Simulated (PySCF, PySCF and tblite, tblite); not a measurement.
# N,N,N',N'-tetramethylmethanediamine (C₅H₁₄N₂): conformers and averaged spectra, part 3 of 3

PySCF and tblite. Atoms count from 0. Earlier steps stand in the parts before.

### Step 12. Shieldings, conformer 1: PBE0/6-31G*

Job settings and geometry (Å):

```
{"job": {"xc": "PBE0", "basis": "6-31G*", "kind": "nmr", "pop": false}, "charge": 0, "multiplicity": 1}
C     -1.057293     0.941215     1.440469
N     -0.997415    -0.171521     0.527223
C     -2.280219    -0.771598     0.282311
C     -0.269780     0.134586    -0.676691
N      1.126237     0.359760    -0.405481
C      1.815115     1.032525    -1.472622
C      1.804925    -0.828383     0.045337
H     -1.715352     1.763000     1.075663
H     -1.438469     0.611889     2.419514
H     -0.045762     1.348395     1.573895
H     -2.168643    -1.669644    -0.345651
H     -3.001254    -0.089485    -0.225164
H     -2.737832    -1.082115     1.234979
H     -0.662238     1.047227    -1.183090
H     -0.428074    -0.711368    -1.385732
H      1.888074     0.428746    -2.407129
H      1.305289     1.976560    -1.721878
H      2.842261     1.277498    -1.160484
H      2.803903    -0.573275     0.431890
H      1.220274    -1.288950     0.853752
H      1.933129    -1.585123    -0.762982
```

Standard output:

```text
coarse grid: 16240 points
cycle   1  E = -308.0783561184  dE =  5.884e-01  |g| = 3.742e-01  |ddm| = 3.895e+00
cycle   2  E = -308.0730331239  dE =  5.323e-03  |g| = 4.173e-01  |ddm| = 1.024e+00
cycle   3  E = -308.1177227456  dE = -4.469e-02  |g| = 5.830e-02  |ddm| = 5.710e-01
cycle   4  E = -308.1182945043  dE = -5.718e-04  |g| = 2.432e-02  |ddm| = 6.483e-02
cycle   5  E = -308.1184186555  dE = -1.242e-04  |g| = 3.946e-03  |ddm| = 2.212e-02
cycle   6  E = -308.1184220261  dE = -3.371e-06  |g| = 8.006e-04  |ddm| = 4.762e-03
final grid: 153232 points
cycle   7  E = -308.0566151884  dE = -2.980e-05  |g| = 9.093e-03  |ddm| = 2.453e-02
cycle   8  E = -308.0566096014  dE =  5.587e-06  |g| = 1.033e-02  |ddm| = 2.179e-02
cycle   9  E = -308.0566376435  dE = -2.804e-05  |g| = 9.554e-04  |ddm| = 1.207e-02
cycle  10  E = -308.0566378326  dE = -1.891e-07  |g| = 1.589e-04  |ddm| = 1.004e-03
cycle  11  E = -308.0566378378  dE = -5.161e-09  |g| = 2.106e-05  |ddm| = 1.407e-04
cycle  12  E = -308.0566378379  dE = -9.243e-11  |g| = 1.007e-05  |ddm| = 3.472e-05
converged SCF energy = -308.0566378379

GIAO shielding tensors (ppm)
atom      isotropic    diamagn.    paramagn.     s11        s22        s33       span
  0 C      155.987     247.422     -91.435    129.009    146.847    192.104     63.095
  1 N      234.498     314.536     -80.038    199.059    241.676    262.760     63.701
  2 C      152.827     245.608     -92.780    130.765    134.991    192.725     61.960
  3 C      118.177     244.314    -126.137     91.852    111.465    151.214     59.362
  4 N      234.417     314.517     -80.101    199.068    241.679    262.503     63.435
  5 C      152.824     245.376     -92.552    130.710    135.004    192.757     62.047
  6 C      155.927     247.634     -91.707    128.903    146.817    192.061     63.158
  7 H       30.531      30.045       0.486     27.321     27.600     36.674      9.354
  8 H       30.009      30.382      -0.373     25.887     27.591     36.549     10.662
  9 H       28.885      30.143      -1.258     23.399     29.465     33.790     10.391
 10 H       29.747      29.836      -0.088     25.280     27.884     36.078     10.798
 11 H       30.067      29.181       0.886     26.408     27.360     36.433     10.025
 12 H       29.675      29.610       0.064     25.548     27.127     36.350     10.802
 13 H       29.306      31.857      -2.551     24.857     30.967     32.093      7.236
 14 H       29.302      31.814      -2.512     24.852     30.966     32.087      7.234
 15 H       30.063      29.053       1.010     26.411     27.354     36.426     10.015
 16 H       29.750      29.704       0.046     25.284     27.889     36.077     10.792
 17 H       29.680      29.474       0.206     25.553     27.128     36.360     10.807
 18 H       30.004      30.475      -0.471     25.883     27.584     36.545     10.662
 19 H       28.878      30.193      -1.315     23.396     29.453     33.784     10.389
 20 H       30.521      30.135       0.385     27.312     27.590     36.659      9.347
```

It took 14 s on 1 thread of Arm Neoverse V1, shared host; peak memory 0.79 GiB.

In short: HOMO -5.83 eV, LUMO 2.62 eV; dipole 0.58 D.

### Step 13. Shieldings, conformer 2: PBE0/6-31G*

Job settings and geometry (Å):

```
{"job": {"xc": "PBE0", "basis": "6-31G*", "kind": "nmr", "pop": false}, "charge": 0, "multiplicity": 1}
C     -1.695328    -1.300465     0.467790
N     -1.470583    -0.028480    -0.170773
C     -1.792763     1.081222     0.689993
C     -0.170864     0.082111    -0.781486
N      0.962815     0.042043     0.130958
C      1.707000     1.267970     0.245762
C      1.803622    -1.120179     0.020704
H     -1.048119    -1.468103     1.355813
H     -2.743813    -1.375375     0.796971
H     -1.510689    -2.118342    -0.247277
H     -1.681908     2.029190     0.139051
H     -1.153727     1.134989     1.597875
H     -2.840951     1.008203     1.020553
H     -0.151443     1.027607    -1.352772
H     -0.079857    -0.734901    -1.519669
H      1.027684     2.116452     0.414378
H      2.388896     1.219988     1.110625
H      2.326409     1.501430    -0.651049
H      2.431245    -1.133202    -0.900296
H      2.487462    -1.178235     0.883323
H      1.195992    -2.036978     0.025561
```

Standard output:

```text
coarse grid: 16240 points
cycle   1  E = -308.0720262141  dE =  5.713e-01  |g| = 3.767e-01  |ddm| = 3.898e+00
cycle   2  E = -308.0681046606  dE =  3.922e-03  |g| = 4.136e-01  |ddm| = 9.850e-01
cycle   3  E = -308.1118938480  dE = -4.379e-02  |g| = 5.132e-02  |ddm| = 5.312e-01
cycle   4  E = -308.1123288364  dE = -4.350e-04  |g| = 2.199e-02  |ddm| = 5.643e-02
cycle   5  E = -308.1124287426  dE = -9.991e-05  |g| = 4.400e-03  |ddm| = 2.086e-02
cycle   6  E = -308.1124328301  dE = -4.088e-06  |g| = 8.449e-04  |ddm| = 4.820e-03
final grid: 153232 points
cycle   7  E = -308.0514739580  dE = -4.610e-05  |g| = 9.624e-03  |ddm| = 3.435e-02
cycle   8  E = -308.0514686435  dE =  5.315e-06  |g| = 1.074e-02  |ddm| = 2.223e-02
cycle   9  E = -308.0514989647  dE = -3.032e-05  |g| = 8.525e-04  |ddm| = 1.198e-02
cycle  10  E = -308.0514991075  dE = -1.427e-07  |g| = 2.379e-04  |ddm| = 9.367e-04
cycle  11  E = -308.0514991190  dE = -1.153e-08  |g| = 3.408e-05  |ddm| = 2.222e-04
cycle  12  E = -308.0514991193  dE = -2.468e-10  |g| = 1.253e-05  |ddm| = 5.770e-05
converged SCF energy = -308.0514991193

GIAO shielding tensors (ppm)
atom      isotropic    diamagn.    paramagn.     s11        s22        s33       span
  0 C      154.401     247.144     -92.743    132.446    141.105    189.653     57.206
  1 N      230.881     313.774     -82.894    205.389    232.611    254.641     49.251
  2 C      154.381     247.106     -92.725    132.368    141.109    189.667     57.299
  3 C      119.244     244.076    -124.832     92.885    122.422    142.425     49.540
  4 N      248.810     315.907     -67.097    207.546    257.226    281.657     74.111
  5 C      150.244     246.054     -95.810    126.749    133.351    190.632     63.882
  6 C      150.278     246.096     -95.819    126.837    133.353    190.643     63.806
  7 H       29.407      30.060      -0.654     25.371     28.879     33.970      8.599
  8 H       29.958      30.112      -0.154     25.712     27.843     36.319     10.608
  9 H       29.925      30.367      -0.442     26.302     27.512     35.961      9.659
 10 H       29.924      30.350      -0.426     26.305     27.504     35.962      9.657
 11 H       29.406      30.043      -0.637     25.367     28.880     33.971      8.605
 12 H       29.958      30.091      -0.132     25.713     27.843     36.319     10.607
 13 H       28.654      31.674      -3.020     23.541     30.415     32.005      8.464
 14 H       28.652      31.655      -3.003     23.534     30.415     32.008      8.474
 15 H       29.586      30.547      -0.961     24.605     29.132     35.021     10.416
 16 H       29.836      29.978      -0.143     26.063     27.287     36.156     10.093
 17 H       29.741      29.472       0.269     26.054     27.212     35.956      9.902
 18 H       29.744      29.493       0.251     26.056     27.218     35.958      9.902
 19 H       29.840      30.003      -0.163     26.068     27.291     36.160     10.093
 20 H       29.586      30.564      -0.978     24.601     29.134     35.022     10.422
```

Run time: 13 s. Hardware: 1 thread of Arm Neoverse V1, shared host; peak memory 0.78 GiB.

In short: HOMO -5.74 eV, LUMO 2.40 eV; dipole 0.72 D.

### Step 14. Averages: properties at PBE0/6-31G*

Job settings and geometry (Å):

```
{"job": {"study": "conf", "smiles": "CN(C)CN(C)C", "search": {"seed": 182, "n_embed": 90, "ff_keep": 18, "window": 3.0, "nmax": 8, "temps": [220, 260, 298.15, 340, 380], "t_ref": 298.15, "order": 0.0005, "geom": true}, "level": {"nmr": {"xc": "PBE0", "basis": "6-31G*"}, "change": "PBE0/6-31G*", "top": 4}, "kind": "conf"}, "charge": 0, "multiplicity": 1}
C     -1.057293     0.941215     1.440469
N     -0.997415    -0.171521     0.527223
C     -2.280219    -0.771598     0.282311
C     -0.269780     0.134586    -0.676691
N      1.126237     0.359760    -0.405481
C      1.815115     1.032525    -1.472622
C      1.804925    -0.828383     0.045337
H     -1.715352     1.763000     1.075663
H     -1.438469     0.611889     2.419514
H     -0.045762     1.348395     1.573895
H     -2.168643    -1.669644    -0.345651
H     -3.001254    -0.089485    -0.225164
H     -2.737832    -1.082115     1.234979
H     -0.662238     1.047227    -1.183090
H     -0.428074    -0.711368    -1.385732
H      1.888074     0.428746    -2.407129
H      1.305289     1.976560    -1.721878
H      2.842261     1.277498    -1.160484
H      2.803903    -0.573275     0.431890
H      1.220274    -1.288950     0.853752
H      1.933129    -1.585123    -0.762982
```

Standard output:

```text
conformer  sym    E(xTB)   E(DFT)   G(298.15 K)  weight  dipole/D
    1     C2      0.000    0.000    0.000   0.9956    0.584
    2     Cs      0.602    2.945    3.211   0.0044    0.716

mean shielding (ppm) by class
class atoms           220 K      260 K   298.15 K      340 K      380 K
  0 C  0,2,5         154.39    154.387    154.382    154.374    154.363
  1 N  1,4          234.461    234.468    234.481    234.503    234.532
  2 C  3            118.178    118.179    118.182    118.186    118.192
  3 H  7,8,9         29.818     29.817     29.817     29.817     29.817
  4 H  13,14         29.303     29.303     29.301     29.298     29.295
```

Run time: 27 s. Hardware: 1 thread of Arm Neoverse V1, shared host. This counts the runs that the step sums up.

Against the first level, at 298 K (shifts, ppm; largest changes first):

```csv
atoms,PBE0/pcSseg-1 in chloroform,PBE0/6-31G*,change
"N1, N4",42.8,24.9,-17.9
C3,81.5,76.0,-5.6
"C0, C2, C5, C6",42.2,39.8,-2.5
"H13, H14",2.43,2.66,+0.24
"H7, H8, H9 and 9 more",2.14,2.15,+0.01
```

Weights: from PBE0/def2-TZVP in chloroform energies 1: 98 %, 2: 2 %; from PBE0/6-31G* energies 1: 100 %, 2: 0 % (with a dispersion term where the level has one and the same thermal terms, so they don't follow from the SCF energies alone). Times: 4 min and 27 s.

### Step 15. Results

What follows sums up all 3 parts.

```
                                         quantity                                                value
                                       conformers  2; the first in weight is no. 1 (C2), 98 % at 298 K
                          root-mean-square dipole                                               0.74 D
averaged ¹³C shifts (PBE0/pcSseg-1 in chloroform)                                       81.5, 42.2 ppm
 averaged ¹H shifts (PBE0/pcSseg-1 in chloroform)                                       2.43, 2.14 ppm
```

In words: Conformer 1 leads with 98 % at 298 K, and its share goes from 100 % at 220 K to 96 % at 380 K. Going from PBE0/pcSseg-1 in chloroform to PBE0/6-31G* moves N1 most, by 17.9 ppm; the energies behind both averages, dispersion terms included where typed, rank the same conformer first.
